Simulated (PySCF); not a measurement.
Level sweep

C₄H₆F₂.
Numbering: `[CH3:1]/[CH:2]=[CH:3]\[CH:4]([F:5])[F:6]` (hydrogens: H7, H8, H9 on C1; H10 on C2; H11 on C3; H12 on C4)

PySCF, dipoles from the SCF density, polarisabilities from static response with core orbitals frozen. Isolated species at its PBE0-D3(BJ)/def2-SVP geometry (one conformer only).

Task: Compare the levels for these properties.

Result: 

```tsv
level	μ (D)	α (Å³)	anisotropy (Å³)
HF/def2-SVPD	2.835	7.36	3.32
PBE0/6-31+G*	2.664	7.32	3.40
PBE0/aug-cc-pVDZ	2.541	7.92	3.38
PBE0/def2-TZVP	2.474	7.43	3.53
PBE0/def2-TZVPD	2.532	7.93	3.37
```

The anisotropy is √(½[(α1 − α2)² + (α2 − α3)² + (α3 − α1)²]). The dipole runs from 2.47 D (PBE0/def2-TZVP) to 2.83 D (HF/def2-SVPD). No reference polarisability is at hand; against PBE0 in the largest diffuse basis at hand (def2-TZVPD) the other PBE0 rows deviate by 6-31+G* -8%, aug-cc-pVDZ 0%, def2-TZVP -6%. With PBE0 the polarisability is 7.43 Å³ without diffuse functions (def2-TZVP) and 7.73 Å³ with them (mean of 6-31+G*, aug-cc-pVDZ and def2-TZVPD).

Wall-clock times with 12 atoms in the input: TDDFT HF/def2-SVPD, 10 s; TDDFT PBE0/6-31+G*, 13 s; TDDFT PBE0/aug-cc-pVDZ, 25 s; TDDFT PBE0/def2-TZVP, 32 s; TDDFT PBE0/def2-TZVPD, 46 s. They ran on one thread of Arm Neoverse V1. The times give a sense of scale, and aren't a controlled comparison. The hosts were shared with other jobs.
